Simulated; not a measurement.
## A geometry optimisation of C2OP with B3LYP-D3(BJ)/6-311G**

The starting geometry of this gas-phase doublet was optimised with GFN2-xTB.

```yaml
atoms:
  - { symbol: C, position_ang: [-0.3571, 0.9642, 0.7925] }
  - { symbol: C, position_ang: [0.7436, 0.5660, 0.3017] }
  - { symbol: O, position_ang: [1.5921, -0.4434, 0.0882] }
  - { symbol: P, position_ang: [0.2848, -1.1192, 0.9415] }
```

Predict what it relaxes into with B3LYP-D3(BJ)/6-311G**.

It rearranges to `O=C=C=[P]`. Distances that change by over a tenth: C2–O3 (1.34 → 1.17 Å). Contacts that open: C2–P4 (1.86 → 2.90 Å), O3–P4 (1.70 → 4.07 Å). Contacts that close: C1–P4 (2.19 → 1.60 Å).

The energy falls by 3.83 eV over 16 steps:

```json
{"step": "1", "E − E(last) (eV)": "3.825"}
{"step": "3", "E − E(last) (eV)": "3.654"}
{"step": "4", "E − E(last) (eV)": "3.477"}
{"step": "6", "E − E(last) (eV)": "2.487"}
{"step": "8", "E − E(last) (eV)": "1.015"}
{"step": "9", "E − E(last) (eV)": "0.672"}
{"step": "11", "E − E(last) (eV)": "0.140"}
{"step": "13", "E − E(last) (eV)": "0.000"}
{"step": "14", "E − E(last) (eV)": "0.000"}
{"step": "16", "E − E(last) (eV)": "0.000"}
```

Final geometry (Å):

```yaml
atoms:
  - { symbol: C, position_ang: [0.1372, -0.1889, 0.8011] }
  - { symbol: C, position_ang: [1.1683, 0.2461, 0.1512] }
  - { symbol: O, position_ang: [2.0984, 0.6385, -0.4351] }
  - { symbol: P, position_ang: [-1.1405, -0.7281, 1.6066] }
```

The end wasn't checked by frequencies. Open shells are spin-unrestricted. Run with an electronic-structure code, 2.8 min on 1 thread of Arm Neoverse V2, on a shared host.
